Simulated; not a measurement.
# NH (triplet): trial inputs and their diagnosis

2 inputs are run for NH (triplet) as typed; the log has to tell whether the result can be used and what must change.

Method: the settings change from run to run; program: unnamed code, Gaussian basis.

## (1) The geometry

The geometry is a PBE0/def2-TZVP stationary point (not a proven minimum) of the parent state, kept for this charge and spin.

2 atoms, charge 0, spin multiplicity 3.

Atoms are counted from 1 here; the program's logs count them from 0.

Bond lengths: N1–H2 1.039 Å.

## (2) Input 1

File in.yaml:

```yaml
crystal:
  periodic: [false, false, false]
  atoms:
    - {symbol: N, position_ang: [0.000000, 0.000000, 0.000000]}
    - {symbol: H, position_ang: [0.000000, 0.000000, 1.038535]}
basis:
  gaussian: {orbitals: def2-mTZVP}
magnetization: {spin_polarized: false, initial_magnetization: 2}
correlation: {method: qcisd_t, electrons: outside_noble_gas}
scf: {lower_state_search: off}
output: {forces: true}
```

Run with:

```
$ dft run in.yaml --threads 1 --pin off --events-out ev --progress --plain --max-ram 2393MiB
```

The program printed:

```text
Error: YAML parse error: error: line 9 column 23: unknown variant `qcisd_t`, expected one of mp2, rpa, ccsd, ccsd_t, bccd, bccd_t, ccsdt, ccsdt_q, ccsdt_q_b, ccsdtq, fci, sc_nevpt2, fic_nevpt4_sd, fic_mrcisd_q, fic_mrcisd_q_relaxed
  --> <input>:9:23
   |
 7 |   gaussian: {orbitals: def2-mTZVP}
 8 | magnetization: {spin_polarized: false, initial_magnetization: 2}
 9 | correlation: {method: qcisd_t, electrons: outside_noble_gas}
   |                       ^ unknown variant `qcisd_t`, expected one of mp2, rpa, ccsd, ccsd_t, bccd, bccd_t, ccsdt, ccsdt_q, ccsdt_q_b, ccsdtq, fci, sc_nevpt2, fic_nevpt4_sd, fic_mrcisd_q, fic_mrcisd_q_relaxed
10 | scf: {lower_state_search: off}
11 | output: {forces: true}
   |
```

Run time: 0.03 s. Hardware: 1 thread of Arm Neoverse V2, shared host.

Diagnosis: The run was refused. The method's name isn't one that the program knows. To mend it, name one from the list in the message.

## (3) Input 2

File in.yaml:

```yaml
crystal:
  periodic: [false, false, false]
  atoms:
    - {symbol: N, position_ang: [0.000000, 0.000000, 0.000000]}
    - {symbol: H, position_ang: [0.000000, 0.000000, 1.038535]}
basis:
  gaussian: {orbitals: aug-cc-pVDZ}
correlation: {method: fic_mrcisd_q, electrons: outside_noble_gas, active_space: {window: {electrons: 4, orbitals: 4}}}
magnetization: {spin_polarized: true, initial_magnetization: 2}
```

Same command.

The program printed:

```text
Error: invalid value for `correlation.active_space`: it starts from restricted Hartree–Fock orbitals; set hamiltonian.xc: hf without magnetization.spin_polarized
```

It took 0.03 s on 1 thread of Arm Neoverse V2, shared host.

Diagnosis: The run was refused. An active space is asked on unrestricted orbitals. Fix: drop spin_polarized: true.

## (4) Summary

| input | level | ended | cause | time |
| --- | --- | --- | --- | --- |
| 1 | 'qcisd_t'/def2-mTZVP | refused | the method's name isn't one that the program knows | 0.03 s |
| 2 | MRCISD+Q(4,4)/aug-cc-pVDZ | refused | an active space is asked on unrestricted orbitals | 0.03 s |

2 refused.
